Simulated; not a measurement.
The input, for the program:

```yaml
crystal:
  periodic: [false, false, false]
  atoms:
    - {symbol: B, position_ang: [0.000000, 0.000000, 0.641454]}
    - {symbol: B, position_ang: [0.000000, 0.000000, -0.883587]}
    - {symbol: H, position_ang: [0.000000, 0.000000, 2.301454]}
    - {symbol: H, position_ang: [0.000000, 0.000000, -2.059321]}
basis:
  gaussian: {orbitals: def2-SVP}
magnetization: {spin_polarized: false}
correlation: {method: bccd_t, electrons: outside_noble_gas, diis_vectors: 4}
scf: {lower_state_search: light}
output: {forces: true}
```

```sh
$ dft run in.yaml --threads 1 --pin off --events-out ev --progress --plain --max-ram 2393MiB
```

Output:

```
394 factors; integrals over basis functions are off by at most 1.5e-3 eV
mean field evaluation 1: about -1367.0622 eV, gradient 1.2e1 eV
mean field evaluation 2: about -1367.0640 eV, gradient 1.2e1 eV
mean field evaluation 4: about -1367.9180 eV, gradient 5.4e-1 eV
mean field evaluation 8: about -1367.9205 eV, gradient 3.3e-4 eV
mean field evaluation 16: about -1340.7184 eV, gradient 2.8e1 eV
mean field evaluation 32: about -1367.9205 eV, gradient 9.4e-6 eV
mean field evaluation 64: about -1367.9125 eV, gradient 1.0e0 eV
mean field -1367.92047072 eV, -50.2701500890 hartree, gradient 1.0e-6 eV, S^2 0.000000; 5 other end points of the search recorded, 0 dependent functions left out; unrestricted orbitals would lower it
determinant -1367.92047072 eV, -50.2701500890 hartree, with singles and doubles -1372.84390206 eV, -50.4510828536 hartree
determinant -1355.76012891 eV, -49.8232657701 hartree, with singles and doubles -1362.99015602 eV, -50.0889643659 hartree
2 core orbitals not correlated: weight in the atoms' cores, before any rotation towards them, 1.000 or more for the frozen orbitals, at most 0.000 for the correlated occupied ones
reference -1367.92047072 eV, -50.2701500890 hartree; 4, 4 occupied and 32, 32 virtual orbitals, 394 factors
second order -3.92432395 eV of doubles, -0.00000000 eV of singles
cycle   1  -4.91933271 eV  change    4.1e-3 eV  update   5.8e-3
cycle   2  -4.91808646 eV  change    1.2e-3 eV  update   3.5e-3
cycle   3  -4.91830075 eV  change   -2.1e-4 eV  update   3.1e-3
cycle   4  -4.91993153 eV  change   -1.6e-3 eV  update   2.1e-3
cycle   5  -4.92163336 eV  change   -1.7e-3 eV  update   8.3e-4
cycle   6  -4.92244671 eV  change   -8.1e-4 eV  update   3.1e-4
cycle   7  -4.92291361 eV  change   -4.7e-4 eV  update   1.3e-4
cycle   8  -4.92299960 eV  change   -8.6e-5 eV  update   3.8e-5
cycle   9  -4.92299147 eV  change    8.1e-6 eV  update   1.3e-5
cycle  10  -4.92298768 eV  change    3.8e-6 eV  update   6.4e-6
cycle  11  -4.92298317 eV  change    4.5e-6 eV  update   3.7e-6
perturbative correction -0.18600905 eV, -0.0068357064 hartree
the calculation of the forces begins
Total energy: -1373.02946293 eV, -50.4579020900 hartree
Atom 0 at     0.000000     0.000000     0.641454 Å, force     0.000000     0.000000     5.206847 eV/Å
Atom 1 at     0.000000     0.000000    -0.883587 Å, force    -0.000000     0.000000    -0.582091 eV/Å
Atom 2 at     0.000000     0.000000     2.301454 Å, force     0.000000     0.000000    -4.261672 eV/Å
Atom 3 at     0.000000     0.000000    -2.059321 Å, force    -0.000000     0.000000    -0.363083 eV/Å
Dipole moment:    -0.000000    -0.000000    -0.071177 e Å
```

Forces (eV/Å):
```
B    0.000  0.000  5.207
B    0.000  0.000 -0.582
H    0.000  0.000 -4.262
H    0.000  0.000 -0.363
```

Ran on 1 thread of Arm Neoverse V1, shared host: 0.96 s wall, 0.18 GiB peak host memory.
